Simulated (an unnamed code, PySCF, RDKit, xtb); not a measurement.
# Solving C3H2O, step by step, part 2 of 2

Given the formula C3H2O and nothing else, which arrangement of the atoms is the most stable in the gas at 400 K, and what are its properties?

xtb, the unnamed code and PySCF; isolated molecules. Earlier steps stand in the parts before.

**12. Density, orbitals and dipole (PBE0/def2-TZVPD)**

Input file input.yaml:

```yaml
crystal:
  periodic: [false, false, false]
  atoms:
    - {symbol: C, position_ang: [-0.885797, 0.835327, -1.890247]}
    - {symbol: C, position_ang: [-0.841336, 0.416636, -0.637239]}
    - {symbol: C, position_ang: [-1.167037, -0.022577, 0.529327]}
    - {symbol: O, position_ang: [-1.356138, -0.416046, 1.615142]}
    - {symbol: H, position_ang: [-1.827438, 0.900156, -2.455475]}
    - {symbol: H, position_ang: [0.020368, 1.140786, -2.431653]}
basis:
  gaussian: {orbitals: def2-TZVPD}
total_charge: 0
hamiltonian: {xc: pbe0}
output: {forces: true, orbitals: {seedname: orbitals}}
```

Started as:

```sh
$ dft run input.yaml --threads 1 --pin off --max-ram 2610MiB --events-out events.jsonl --progress --plain --runs-dir runs
```

The log of the run, shortened:

```text
Warning: RAYON_NUM_THREADS=1 ignored (pool sized by the plan → 1); use --threads N
Functional definition: PBE0
  name "PBE0"
[...]
808 factors; their error is unknown
[...]
mean field -5184.00531264 eV, -190.5086813946 hartree, gradient 4.9e-5 eV, S^2 0.000000; 0 other end points of the search recorded, 0 dependent functions left out
[...]
reference -5184.00534541 eV, -190.5086825987 hartree; 14, 14 occupied and 155, 155 virtual orbitals, 808 factors
Total energy: -5184.00534541 eV, -190.5086825987 hartree
Atom 0 at    -0.885797     0.835327    -1.890247 Å, force    -0.049258    -0.062320     0.164288 eV/Å
Atom 1 at    -0.841336     0.416636    -0.637239 Å, force    -0.065978    -0.052463     0.128690 eV/Å
Atom 2 at    -1.167037    -0.022577     0.529327 Å, force     0.018794     0.103979    -0.299508 eV/Å
Atom 3 at    -1.356138    -0.416046     1.615142 Å, force     0.087313     0.133396    -0.358820 eV/Å
Atom 4 at    -1.827438     0.900156    -2.455475 Å, force     0.277267    -0.023658     0.179927 eV/Å
Atom 5 at     0.020368     1.140786    -2.431653 Å, force    -0.268137    -0.098934     0.185424 eV/Å
Dipole moment:    -0.007338     0.178774    -0.530383 e Å
```

Wall time 13 s (1 thread of AMD EPYC (Zen 3), shared host).

**13. Frequencies after a tight-binding relaxation (GFN2-xTB)**

Input file start.xyz:

```xyz
6
c670a
C     -0.885797     0.835327    -1.890247
C     -0.841336     0.416636    -0.637239
C     -1.167037    -0.022577     0.529327
O     -1.356138    -0.416046     1.615142
H     -1.827438     0.900156    -2.455475
H      0.020368     1.140786    -2.431653
```

Started as:

```sh
$ xtb start.xyz --gfn 2 --ohess tight
```

The log of the run, shortened:

```text
* xtb version 6.7.1
[...]
          :  # basis functions                  18          :
[...]
          :  # electrons                        20          :
[...]
          :  Hamiltonian                  GFN2-xTB          :
[...]
          :  net charge                          0          :
          :  unpaired electrons                  0          :
[...]
   *** convergence criteria satisfied after 11 iterations ***
[...]
   *** GEOMETRY OPTIMIZATION CONVERGED AFTER 14 ITERATIONS ***
[...]
   *** convergence criteria satisfied after 3 iterations ***
[...]
         ::                     SUMMARY                     ::
         :::::::::::::::::::::::::::::::::::::::::::::::::::::
         :: total energy             -11.409045153198 Eh    ::
         :: gradient norm              0.000110155273 Eh/a0 ::
         :: HOMO-LUMO gap              1.726505568318 eV    ::
         ::.................................................::
         :: SCC energy               -11.619818964466 Eh    ::
         :: -> isotropic ES            0.015190042268 Eh    ::
         :: -> anisotropic ES          0.001240279418 Eh    ::
         :: -> anisotropic XC          0.008657895988 Eh    ::
         :: -> dispersion             -0.002241220438 Eh    ::
         :: repulsion energy           0.210773811268 Eh    ::
         :: add. restraining           0.000000000000 Eh    ::
         :: total charge               0.000000000000 e     ::
         :::::::::::::::::::::::::::::::::::::::::::::::::::::
[...]
        10        2.0000           -0.3790525             -10.3145 (HOMO)
        11                         -0.3156048              -8.5880 (LUMO)
[...]
     #   Z          covCN         q      C6AA      α(0)
     1   6 C        2.833    -0.025    28.612     8.766
     2   6 C        1.962    -0.100    33.843     9.395
     3   6 C        1.838     0.235    25.686     8.188
     4   8 O        0.856    -0.244    18.794     5.812
     5   1 H        0.925     0.062     2.180     2.309
     6   1 H        0.926     0.072     2.058     2.244
[...]
          | TOTAL ENERGY              -11.409045153213 Eh   |
          | TOTAL ENTHALPY            -11.367408858388 Eh   |
          | TOTAL FREE ENERGY         -11.398716799773 Eh   |
          | GRADIENT NORM               0.000111004158 Eh/α |
[...]
```

**14. Electronic excitations (TD-CAM-B3LYP/def2-SVPD)**

An in-house driver calls PySCF's response routines at TD-CAM-B3LYP/def2-SVPD; it has no typed input.

The log of the run:

```text
coarse grid: 5584 points
cycle   1  E = -190.2978699330  dE =  6.796e-01  |g| = 6.403e-01  |ddm| = 7.697e+00
cycle   2  E = -190.1159756785  dE =  1.819e-01  |g| = 1.193e+00  |ddm| = 1.742e+00
cycle   3  E = -190.3829137258  dE = -2.669e-01  |g| = 1.173e-01  |ddm| = 1.065e+00
cycle   4  E = -190.3857978669  dE = -2.884e-03  |g| = 4.864e-02  |ddm| = 2.747e-01
cycle   5  E = -190.3864115601  dE = -6.137e-04  |g| = 6.509e-03  |ddm| = 1.304e-01
cycle   6  E = -190.3864245492  dE = -1.299e-05  |g| = 5.275e-03  |ddm| = 2.004e-02
cycle   7  E = -190.3864325146  dE = -7.965e-06  |g| = 8.980e-04  |ddm| = 1.340e-02
final grid: 55576 points
cycle   8  E = -190.4301189138  dE = -1.280e-05  |g| = 2.242e-03  |ddm| = 1.465e-01
cycle   9  E = -190.4301173462  dE =  1.568e-06  |g| = 3.841e-03  |ddm| = 1.048e-02
cycle  10  E = -190.4301201926  dE = -2.846e-06  |g| = 3.090e-04  |ddm| = 3.401e-03
cycle  11  E = -190.4301202253  dE = -3.272e-08  |g| = 1.114e-04  |ddm| = 1.068e-03
cycle  12  E = -190.4301202351  dE = -9.763e-09  |g| = 6.733e-05  |ddm| = 5.636e-04
cycle  13  E = -190.4301202366  dE = -1.529e-09  |g| = 1.413e-05  |ddm| = 2.463e-04
cycle  14  E = -190.4301202368  dE = -2.019e-10  |g| = 5.581e-06  |ddm| = 1.012e-04
converged SCF energy = -190.4301202368

Static polarisability (au): isotropic 42.741, principal 24.628 28.634 74.961

Singlet excitations
state   eV       nm        f      main configurations
  1   1.9088    649.5   0.00001   H->L 1.00
  2   5.5869    221.9   0.09753   H-1->L 0.67, H->L+1 0.19, H->L+3 0.09
  3   6.1449    201.8   0.08609   H->L+1 0.71, H-1->L 0.15
  4   7.2049    172.1   0.00682   H->L+2 0.88
  5   7.5095    165.1   0.00003   H-2->L 0.57, H->L+7 0.32
  6   7.8585    157.8   0.02781   H-1->L+1 0.74, H-1->L+3 0.15
  7   8.0862    153.3   0.13083   H->L+4 0.81, H->L+3 0.10
  8   8.2535    150.2   0.00262   H->L+7 0.61, H-2->L 0.31

Triplet excitations (Tamm-Dancoff, eV): 1.5727 3.1092 4.9165
```

The roots found:

```csv
excited state,energy (eV),strength
1,1.909,0.0000
2,5.587,0.0975
3,6.145,0.0861
4,7.205,0.0068
5,7.510,0.0000
6,7.859,0.0278
7,8.086,0.1308
8,8.254,0.0026
```

**15. NMR shieldings (GIAO PBE0/pcSseg-1)**

An in-house driver calls PySCF's response routines at GIAO PBE0/pcSseg-1; it has no typed input.

The log of the run:

```text
coarse grid: 5584 points
cycle   1  E = -190.3041623036  dE =  6.572e-01  |g| = 6.138e-01  |ddm| = 2.555e+00
cycle   2  E = -190.0013613979  dE =  3.028e-01  |g| = 1.384e+00  |ddm| = 1.580e+00
cycle   3  E = -190.3680804776  dE = -3.667e-01  |g| = 2.086e-01  |ddm| = 1.180e+00
cycle   4  E = -190.3784425919  dE = -1.036e-02  |g| = 6.741e-02  |ddm| = 2.063e-01
cycle   5  E = -190.3795048197  dE = -1.062e-03  |g| = 2.128e-02  |ddm| = 7.931e-02
cycle   6  E = -190.3796093678  dE = -1.045e-04  |g| = 9.813e-03  |ddm| = 2.836e-02
cycle   7  E = -190.3796348586  dE = -2.549e-05  |g| = 1.367e-03  |ddm| = 8.250e-03
cycle   8  E = -190.3796353536  dE = -4.950e-07  |g| = 2.750e-04  |ddm| = 1.744e-03
final grid: 55576 points
cycle   9  E = -190.4150306422  dE =  7.375e-06  |g| = 1.099e-02  |ddm| = 1.781e-02
cycle  10  E = -190.4149222836  dE =  1.084e-04  |g| = 2.546e-02  |ddm| = 2.418e-02
cycle  11  E = -190.4150538193  dE = -1.315e-04  |g| = 1.376e-03  |ddm| = 1.809e-02
cycle  12  E = -190.4150543131  dE = -4.938e-07  |g| = 3.509e-04  |ddm| = 1.489e-03
cycle  13  E = -190.4150543356  dE = -2.251e-08  |g| = 1.084e-04  |ddm| = 3.421e-04
cycle  14  E = -190.4150543388  dE = -3.234e-09  |g| = 4.399e-05  |ddm| = 1.244e-04
cycle  15  E = -190.4150543393  dE = -5.018e-10  |g| = 8.128e-06  |ddm| = 4.140e-05
converged SCF energy = -190.4150543393

GIAO shielding tensors (ppm)
atom      isotropic    diamagn.    paramagn.     s11        s22        s33       span
  0 C        3.157     254.763    -251.605   -109.289    -47.934    166.695    275.984
  1 C      -29.672     260.338    -290.010   -248.718      4.716    154.986    403.704
  2 C      -74.239     261.168    -335.408   -147.384    -50.600    -24.734    122.650
  3 O     -371.391     401.589    -772.980  -1109.868   -182.074    177.768   1287.636
  4 H       22.314      26.416      -4.103     20.388     22.587     23.966      3.578
  5 H       22.516      29.341      -6.825     21.515     22.885     23.148      1.633
```

Isotropic shieldings (absolute, not shifts):

```csv
atoms,shielding (ppm)
C1,3.2
C2,-29.7
C3,-74.2
O4,-371.4
H5,22.31
H6,22.52
```

**16. The cation at the same geometry (PBE0/def2-TZVPD)**

Input file input.yaml:

```yaml
crystal:
  periodic: [false, false, false]
  atoms:
    - symbol: C
      position_ang: [-0.885797, 0.835327, -1.890247]
    - symbol: C
      position_ang: [-0.841336, 0.416636, -0.637239]
    - symbol: C
      position_ang: [-1.167037, -0.022577, 0.529327]
    - symbol: O
      position_ang: [-1.356138, -0.416046, 1.615142]
    - symbol: H
      position_ang: [-1.827438, 0.900156, -2.455475]
    - symbol: H
      position_ang: [0.020368, 1.140786, -2.431653]
basis:
  gaussian:
    orbitals: def2-TZVPD
total_charge: 1
magnetization:
  spin_polarized: true
  initial_magnetization: 1
hamiltonian:
  xc: {name: PBE0}
```

Started as:

```sh
$ dft run input.yaml --threads 1 --pin off --max-ram 2610MiB --events-out events.jsonl --progress --plain --runs-dir runs
```

The log of the run:

```text
Warning: RAYON_NUM_THREADS=1 ignored (pool sized by the plan → 1); use --threads N
[... 2 set-up lines as earlier in the session ...]
  parameter a = 0.25
  parameter kappa = 0.804
  parameter beta = 0.06672455060314922
  exchange = (1 - a)*pbe_x(kappa = kappa, mu = beta*pi^2/3) + a*exact_x
  correlation = pbe_c(beta = beta)
808 factors; their error is unknown
mean field evaluation 1: about -5167.9518 eV, gradient 4.3e1 eV
mean field evaluation 2: about -5155.8389 eV, gradient 7.0e1 eV
mean field evaluation 4: about -5174.8503 eV, gradient 3.5e0 eV
mean field evaluation 8: about -5174.9178 eV, gradient 1.8e-1 eV
mean field evaluation 16: about -5174.9287 eV, gradient 3.6e-3 eV
mean field -5174.92873406 eV, -190.1751232840 hartree, gradient 6.1e-5 eV, S^2 0.770795; 0 other end points of the search recorded, 0 dependent functions left out
reference -5174.92876200 eV, -190.1751243107 hartree; 14, 13 occupied and 155, 156 virtual orbitals, 808 factors
Total energy: -5174.92876200 eV, -190.1751243107 hartree
```

It took 20 s on 1 thread of AMD EPYC (Zen 3), shared host; peak memory 0.4 GiB.

Difference from the parent: 9.08 eV.

**17. The anion at the same geometry (PBE0/def2-TZVPD)**

Input file input.yaml:

```yaml
crystal:
  periodic: [false, false, false]
  atoms:
    - {symbol: C, position_ang: [-0.885797, 0.835327, -1.890247]}
    - {symbol: C, position_ang: [-0.841336, 0.416636, -0.637239]}
    - {symbol: C, position_ang: [-1.167037, -0.022577, 0.529327]}
    - {symbol: O, position_ang: [-1.356138, -0.416046, 1.615142]}
    - {symbol: H, position_ang: [-1.827438, 0.900156, -2.455475]}
    - {symbol: H, position_ang: [0.020368, 1.140786, -2.431653]}
basis:
  gaussian:
    orbitals: def2-TZVPD
total_charge: -1
magnetization:
  spin_polarized: true
  initial_magnetization: 1
hamiltonian:
  xc: pbe0
scf:
  lower_state_search: off
```

Started as:

```sh
$ dft run input.yaml --threads 1 --pin off --max-ram 2610MiB --events-out events.jsonl --progress --plain --runs-dir runs
```

The log of the run, shortened:

```text
Warning: RAYON_NUM_THREADS=1 ignored (pool sized by the plan → 1); use --threads N
[... 2 set-up lines as earlier in the session ...]
[...]
808 factors; their error is unknown
[...]
mean field -5184.69918720 eV, -190.5341808143 hartree, gradient 8.3e-6 eV, S^2 0.760949; 0 other end points of the search recorded, 0 dependent functions left out
reference -5184.69922508 eV, -190.5341822065 hartree; 15, 14 occupied and 154, 155 virtual orbitals, 808 factors
Total energy: -5184.69922508 eV, -190.5341822065 hartree
Checks for a lower state left out: stability, starts, cluster_reference, orbital_swaps, neighbouring_geometries, increment
```

It took 11 s on 1 thread of AMD EPYC (Zen 3), shared host; peak memory 0.4 GiB.

Parent less the species with the added electron: 0.69 eV.

**18. The triplet at the same geometry (PBE0/def2-TZVPD)**

Edit input.yaml of step 17 so:

```diff
@@ -12,9 +12,6 @@
     orbitals: def2-TZVPD
-total_charge: -1
 magnetization:
   spin_polarized: true
-  initial_magnetization: 1
+  initial_magnetization: 2
 hamiltonian:
-  xc: pbe0
-scf:
-  lower_state_search: off
+  xc: {name: PBE0}
```

Started as:

```sh
$ dft run input.yaml --threads 1 --pin off --max-ram 2610MiB --events-out events.jsonl --progress --plain --runs-dir runs
```

The log of the run, shortened:

```text
Warning: RAYON_NUM_THREADS=1 ignored (pool sized by the plan → 1); use --threads N
[... 7 set-up lines as earlier in the session ...]
808 factors; their error is unknown
mean field evaluation 1: about -5177.8830 eV, gradient 3.3e1 eV
mean field evaluation 2: about -5176.8757 eV, gradient 3.6e1 eV
mean field evaluation 4: about -5182.5233 eV, gradient 1.7e0 eV
mean field evaluation 8: about -5182.5416 eV, gradient 2.0e-1 eV
mean field evaluation 16: about -5182.5570 eV, gradient 5.8e-4 eV
mean field -5182.55702350 eV, -190.4554577504 hartree, gradient 3.3e-5 eV, S^2 2.017388; 2 other end points of the search recorded, 0 dependent functions left out
reference -5182.55705747 eV, -190.4554589985 hartree; 15, 13 occupied and 154, 156 virtual orbitals, 808 factors
Total energy: -5182.55705747 eV, -190.4554589985 hartree
```

Run time: 20 s. Hardware: 1 thread of AMD EPYC (Zen 3), shared host; peak memory 0.4 GiB.

It lies 1.45 eV above the singlet.

**19. Stability of the closed-shell solution (PBE0/def2-SVP)**

Input file job.py:

```python
from pyscf import gto, dft

mol = gto.M(
    atom=[
    ('C', (-0.885797, 0.835327, -1.890247)),
    ('C', (-0.841336, 0.416636, -0.637239)),
    ('C', (-1.167037, -0.022577, 0.529327)),
    ('O', (-1.356138, -0.416046, 1.615142)),
    ('H', (-1.827438, 0.900156, -2.455475)),
    ('H', (0.020368, 1.140786, -2.431653)),
],
    basis='def2-svp',
    max_memory=1860,
    spin=0,
    verbose=3,
)

calc0 = dft.RKS(mol, xc='pbe0')
calc0 = calc0.density_fit(auxbasis='def2-universal-jkfit')
calc0.grids.level = 3
calc0.max_cycle = 100
calc0.kernel()
if not calc0.converged:
    calc0 = calc0.newton().run(calc0.mo_coeff, calc0.mo_occ)

energy = calc0.e_tot
print(f'total energy: {energy:.8f} hartree')
mo_i, mo_e, stable_i, stable_e = calc0.stability(internal=True, external=True, return_status=True)
print('stable: internal', stable_i, 'external', stable_e)
```

Started as:

```sh
$ OMP_NUM_THREADS=1 python job.py
```

The log of the run:

```text
converged SCF energy = -190.293563334404
total energy: -190.29356333 hartree
<class 'pyscf.df.df_jk.DFRKS'> wavefunction is stable in the internal stability analysis
<class 'pyscf.df.df_jk.DFRKS'> wavefunction is stable in the real -> complex stability analysis
<class 'pyscf.df.df_jk.DFRKS'> wavefunction is stable in the RHF/RKS -> UHF/UKS stability analysis
stable: internal True external True
```

**20. Summary of results**

The summary covers parts 1 to 2.

| quantity | value |
| --- | --- |
| lowest structure found | C=C=C=O, singlet, Cs |
| next finalist | C#CC=O, singlet, 0.7 kcal/mol higher in G |
| share at equilibrium, among the finalists | 70.2 % |
| funnel | 38 starts, 31 minima at GFN2-xTB, 8 screening runs, 3 relaxed, 3 ranked |
| harmonic wavenumbers, lowest and highest (PBE0-D3(BJ)/def2-SVP) | 91 and 3187 cm⁻¹ |
| rotational constants, same geometry | 7.949, 0.1401, 0.1377 cm⁻¹ |
| dipole moment (PBE0/def2-TZVPD) | 2.69 D |
| HOMO energy (PBE0/def2-TZVPD) | -6.78 eV |
| LUMO energy (PBE0/def2-TZVPD) | -2.86 eV |
| HOMO–LUMO gap (PBE0/def2-TZVPD) | 3.92 eV |
| lowest excitation (TD-CAM-B3LYP/def2-SVPD) | 1.91 eV (f = 0.000) |
| strongest of the states computed, same level | 8.09 eV (f = 0.131) |
| lowest triplet excitation, same level, Tamm-Dancoff | 1.57 eV |
| vertical ionisation energy | 9.08 eV |
| vertical electron affinity | 0.69 eV |
| vertical triplet less singlet | +1.45 eV |

In words: `C=C=C=O` comes out lowest. Its margin of 0.7 kcal/mol is inside the likely error of CCSD(T)/def2-TZVPP with harmonic terms (about 2 kcal/mol), so the order of the first two is not settled. GFN2-xTB, r2SCAN-D4/def2-SVP and PBE0-D3(BJ)/def2-SVP already put its bonding pattern lowest among the structures in one piece; HF/STO-3G, HF/def2-TZVPP and MP2/def2-TZVPP favour the singlet C#CC=O. The search is not exhaustive (a finite list of starts, one conformer a finalist), so a lower isomer can't be ruled out. Patterns outside the rules of the enumeration were met only by chance.
